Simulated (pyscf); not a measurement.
This saddle point was located with ωB97X-D3(BJ)/def2-SVP in PySCF.

```xyz
13

C      1.1524     0.8614    -0.8594
C     -0.2118     1.0723    -0.1877
Zn    -1.0130    -0.8704     0.3925
O     -1.8116    -2.2331    -0.4515
H      1.9567     0.8062    -0.1074
H      1.4126     1.6709    -1.5625
H      1.1851    -0.0819    -1.4311
H     -1.0217     1.0831    -0.9460
H     -0.2769     2.0854     0.2483
H     -1.9042    -3.0210     0.0946
O     -0.3102    -0.1938     2.1146
H     -0.2475     0.5997     1.1572
H     -0.8691     0.0579     2.8610
```
Charge 0, spin multiplicity 1.

Surface: singlet, charge 0. Lowest wavenumbers (cm⁻¹): 1442i, 34, 104, 128, 139.

**Question.** What reaction is this the transition state of?

**Answer.** H₃C–CH₂–Zn–OH (SMILES C[CH2][Zn][OH]) + H₂O (SMILES O) ⇌ H₃C–CH₃ (SMILES CC) + HO–Zn–OH (SMILES [OH][Zn][OH]), a four-centre exchange read from left to right: C–Zn, H–O broken and C–H, O–Zn formed. At ωB97M-D3(BJ)/def2-TZVP it lies +21.8 kcal/mol from the left side and +35.7 kcal/mol from the right (each side as separated species at their lowest structures found; H₃C–CH₂–Zn–OH keeps one soft imaginary mode, 26i cm⁻¹). On the reactant side the descent ends in a bound adduct (not fully relaxed), 13.0 kcal/mol under the separated species and 33.9 kcal/mol under the saddle at ωB97X-D3(BJ)/def2-TZVP. This is the saddle that the search found; another between the same sides may lie lower. Elements up to Kr have no core potential and no relativistic terms here.
